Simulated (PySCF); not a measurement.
# triplet C5H10 at 3 levels

Aim: a comparison of 3 runs (UHF/STO-3G, UHF/3-21G, UB3LYP/6-31G*) of triplet C5H10. 

Program for the calculation: PySCF 2.14.0.

### 1 The molecule

C5H10: 15 atoms, total charge 0, spin state triplet. As SMILES of the parent species, `C/C=C\CC`. The shape is that of a GFN2-xTB optimisation. This is one conformer, not always the lowest. That shape belongs to the parent species and isn't relaxed for this state.

Bond lengths: C1–C2 1.500 Å, C2–C3 1.324 Å, C3–C4 1.497 Å, C4–C5 1.529 Å, C1–H6 1.087 Å, C1–H7 1.090 Å, C1–H8 1.089 Å, C2–H9 1.082 Å, C3–H10 1.083 Å, C4–H11 1.090 Å, C4–H12 1.094 Å, C5–H13 1.088 Å, C5–H14 1.088 Å, C5–H15 1.088 Å. Some angles: C1–C2–C3 125.6°, C2–C3–C4 126.3°, C3–C4–C5 110.9°, C1–C2–H9 115.6°, C3–C2–H9 118.8°, C2–C1–H6 110.6°, C2–C1–H7 110.6°, C2–C1–H8 111.1°, C2–C3–H10 119.2°, C4–C3–H10 114.5°.

### 2 The energy at UHF/STO-3G (run 1)

The input, run.py:

```python
from pyscf import gto, scf

mol = gto.Mole()
mol.atom = '''
C     -1.118190     0.264820     1.815260
C      0.314650     0.484320     1.431360
C      0.891700     0.048190     0.322390
C      0.232570    -0.732900    -0.771580
C      0.327620     0.008590    -2.105160
H     -1.291170     0.579360     2.840860
H     -1.781000     0.838910     1.167090
H     -1.391680    -0.785320     1.727520
H      0.904280     1.055780     2.135840
H      1.936760     0.271900     0.147630
H     -0.814550    -0.917130    -0.533360
H      0.734600    -1.700060    -0.869350
H      1.368180     0.180760    -2.373320
H     -0.141670    -0.570030    -2.897760
H     -0.172090     0.972820    -2.037410
'''
mol.max_memory = 1860
mol.verbose = 3
mol.spin = 2
mol.basis = 'sto-3g'
mol.build()

myscf = scf.UHF(mol)
myscf.conv_tol = 1e-10
myscf.kernel()
if not myscf.converged:
    myscf = myscf.newton().run(myscf.mo_coeff, myscf.mo_occ)

energy = myscf.e_tot
print('Final energy', energy)
```

Started as:

```bash
OMP_NUM_THREADS=1 python run.py
```

The program printed:

```text
WARN: HOMO 0.178687026215169 >= LUMO -0.182598136293352

converged SCF energy = -192.688437963659  <S^2> = 2.0228356  2S+1 = 3.0151853
Final energy -192.6884379636586
```

Run time: 0.93 s. Hardware: 1 thread of Arm Neoverse V1, shared host; peak memory 0.1 GiB.

### 3 The energy at UHF/3-21G (run 2)

The input, job.py:

```python
from pyscf import gto, scf

mol = gto.M(
    atom='''
C       -1.118190       0.264820       1.815260
C        0.314650       0.484320       1.431360
C        0.891700       0.048190       0.322390
C        0.232570      -0.732900      -0.771580
C        0.327620       0.008590      -2.105160
H       -1.291170       0.579360       2.840860
H       -1.781000       0.838910       1.167090
H       -1.391680      -0.785320       1.727520
H        0.904280       1.055780       2.135840
H        1.936760       0.271900       0.147630
H       -0.814550      -0.917130      -0.533360
H        0.734600      -1.700060      -0.869350
H        1.368180       0.180760      -2.373320
H       -0.141670      -0.570030      -2.897760
H       -0.172090       0.972820      -2.037410
''',
    verbose=4,
    charge=0,
    spin=2,
    max_memory=1860,
    basis='3-21g',
)

mf = scf.UHF(mol)
mf.conv_tol = 1e-10
mf.kernel()
if not mf.converged:
    mf = mf.newton().run(mf.mo_coeff, mf.mo_occ)

e_final = mf.e_tot
print(f'total energy: {e_final:.8f} hartree')
```

Started as:

```bash
OMP_NUM_THREADS=1 python job.py
```

The program printed:

```text
PySCF version 2.14.0

[... 50 lines left out ...]
WARN: HOMO 0.0690872139840533 >= LUMO -0.239003173820813
[... 54 lines left out ...]
converged SCF energy = -193.929233841024  <S^2> = 2.0225143  2S+1 = 3.0149722
total energy: -193.92923384 hartree
```

It took 1.3 s on 1 thread of Arm Neoverse V1, shared host; peak memory 0.12 GiB.

### 4 A single-point energy at UB3LYP/6-31G(d) (spherical functions) (run 3)

The input, input.py:

```python
from pyscf import gto, dft

system = gto.M(
    atom='''
C     -1.118190     0.264820     1.815260
C      0.314650     0.484320     1.431360
C      0.891700     0.048190     0.322390
C      0.232570    -0.732900    -0.771580
C      0.327620     0.008590    -2.105160
H     -1.291170     0.579360     2.840860
H     -1.781000     0.838910     1.167090
H     -1.391680    -0.785320     1.727520
H      0.904280     1.055780     2.135840
H      1.936760     0.271900     0.147630
H     -0.814550    -0.917130    -0.533360
H      0.734600    -1.700060    -0.869350
H      1.368180     0.180760    -2.373320
H     -0.141670    -0.570030    -2.897760
H     -0.172090     0.972820    -2.037410
''',
    charge=0,
    max_memory=1860,
    basis='6-31g*',
    verbose=3,
    spin=2,
)

mf = dft.UKS(system, xc='b3lyp')
mf.grids.level = 5
mf.conv_tol = 1e-10
mf.kernel()
if not mf.converged:
    mf = mf.newton().run(mf.mo_coeff, mf.mo_occ)

energy = mf.e_tot
print('E(%s) = %.9f' % ('B3LYP', energy))
```

Started as:

```bash
OMP_NUM_THREADS=1 python input.py
```

The program printed:

```text
WARN: HOMO -0.067156326548707 >= LUMO -0.296891657143131

WARN: HOMO 0.00103463991396247 >= LUMO -0.0668451977404243

WARN: HOMO -0.072205864288593 >= LUMO -0.137958093703823

WARN: HOMO -0.0737663086755465 >= LUMO -0.130915430281632

WARN: HOMO -0.0754198323398367 >= LUMO -0.130660364923631

WARN: HOMO -0.0753067013099029 >= LUMO -0.129978907842344

WARN: HOMO -0.0755165819599384 >= LUMO -0.130002851756466

WARN: HOMO -0.075467382598132 >= LUMO -0.129948809342916

WARN: HOMO -0.0754883374731934 >= LUMO -0.12997568601107

WARN: HOMO -0.0754792620309455 >= LUMO -0.129969250044317

WARN: HOMO -0.0754798822124254 >= LUMO -0.129971012125498

WARN: HOMO -0.0754793564599465 >= LUMO -0.129970435456974

converged SCF energy = -196.369153640242  <S^2> = 2.0065671  2S+1 = 3.0043748
E(B3LYP) = -196.369153640
```

Run time: 61 s. Hardware: 1 thread of Arm Neoverse V1, shared host; peak memory 0.49 GiB.

### 5 All runs side by side

```csv
run,level,integration grid,energy (Eh),dipole moment (D),HOMO energy (eV),LUMO energy (eV),wall time
1,UHF/STO-3G,–,-192.688438,0.06,-4.52,5.26,0.93 s
2,UHF/3-21G,–,-193.929234,0.03,-5.72,1.91,1.3 s
3,UB3LYP/6-31G* (spherical functions),5,-196.369154,0.06,-2.05,–,61 s
```

### 6 Results

```
                                 quantity          value
                      run 3: total energy  -196.36915 Eh
                     run 3: dipole moment         0.06 D
run 3: HOMO energy (highest over α and β)       -2.05 eV
                              run 3: ⟨S²⟩          2.007
```

In words: The dipole moment (its size) runs from 0.03 D (UHF/3-21G) to 0.06 D (UB3LYP/6-31G*). The two ends differ in method and basis. In run 1 the basis is minimal, so the values are rough. All runs together took 63 s, the longest 61 s.
